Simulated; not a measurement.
Program: an electronic-structure code.

input.yaml

```yaml
crystal:
  periodic: [false, false, false]
  atoms:
    - { symbol: Si, position_ang: [-0.537331, -0.490028, 0.723734] }
    - { symbol: H, position_ang: [0.595071, -1.42407, 0.600574] }
    - { symbol: H, position_ang: [-1.212706, -0.633461, 2.02676] }
    - { symbol: H, position_ang: [-1.488505, -0.633986, -0.391907] }
    - { symbol: Cl, position_ang: [0.235852, 1.465697, 0.655881] }
    - { symbol: H, position_ang: [1.119388, 1.125031, -1.431339] }
    - { symbol: F, position_ang: [1.288131, 0.590918, -2.183703] }
basis:
  gaussian: { orbitals: def2-mTZVP }
hamiltonian:
  xc: b3lyp
  dispersion: d4
neb:
  order_check: false
  images: 6
  f_tol: 0.03
  max_iterations: 8
  climbing: false
  final_atoms:
    - { symbol: Si, position_ang: [-1.06240028, 0.09300173, 0.02017705] }
    - { symbol: H, position_ang: [2.65069039, -0.53110831, 0.23718201] }
    - { symbol: H, position_ang: [-0.67239262, -1.0665874, 0.83395187] }
    - { symbol: H, position_ang: [-2.50656575, 0.1749047, -0.24177495] }
    - { symbol: Cl, position_ang: [-0.46467468, 1.81224864, 0.98345571] }
    - { symbol: H, position_ang: [2.3587583, -0.47989108, -0.44313744] }
    - { symbol: F, position_ang: [-0.30351537, -0.00246727, -1.38985424] }
  initial_path: idpp
  relax_end_points: true
```

Run as:

```bash
$ dft run input.yaml --threads 2 --pin off --max-ram 3072MiB --backend cpu --events-out ev --progress --plain --runs-dir out
```

Q: Does this input run?

A: The program refused the input.

```
Error: invalid value for `basis.gaussian`: such a run doesn't read neb.relax_end_points; remove what it names
```

Cost: the B3LYP-D4/def2-mTZVP path search behind this (7 atoms in its input) lasted 0.03 s of wall time on 2 threads of Arm Neoverse V2. The host was shared, and the program was a development build.
